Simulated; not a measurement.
Species: C2H, charge 0, doublet. C2H (SMILES [C]#C, doublet).
wB97X-D3(BJ)/def2-SVP geometry:
```
C
C 1 1.2112
H 1 1.0778 2 180.00
```
Charge 0, spin multiplicity 2.

Hartree-Fock and CCSD correlation energies in hartree. Open shells are spin-unrestricted; no spin-orbit coupling. Correlated methods leave the cores frozen. No relativity. The UHF reference of C2H ([C]#C, doublet) is spin-contaminated (<S^2> up to 0.40 over the pure value in the sets run).

| basis | X | E(HF) | E(corr, CCSD) |
|---|---|---|---|
| cc-pVTZ | 3 | -76.17709 | -0.27536 |
| cc-pVQZ | 4 | -76.18195 | -0.28912 |
| cc-pV5Z | 5 | -76.18295 | withheld |

Task: Fit E(corr) = E∞ + A/X³ to X = 3 and 4, predict X = 5, and compare with the run.

Result: A = (-0.27536 - (-0.28912))/(1/27 - 1/64) = 0.6426; E∞ = -0.28912 - A/64 = -0.29916; at X = 5, E∞ + A/125 = -0.29402. The run gave -0.29362, 0.40 mEh above the prediction. The same form on X = 4 and 5 gives E∞ = -0.29834, 0.82 mEh above the first estimate.
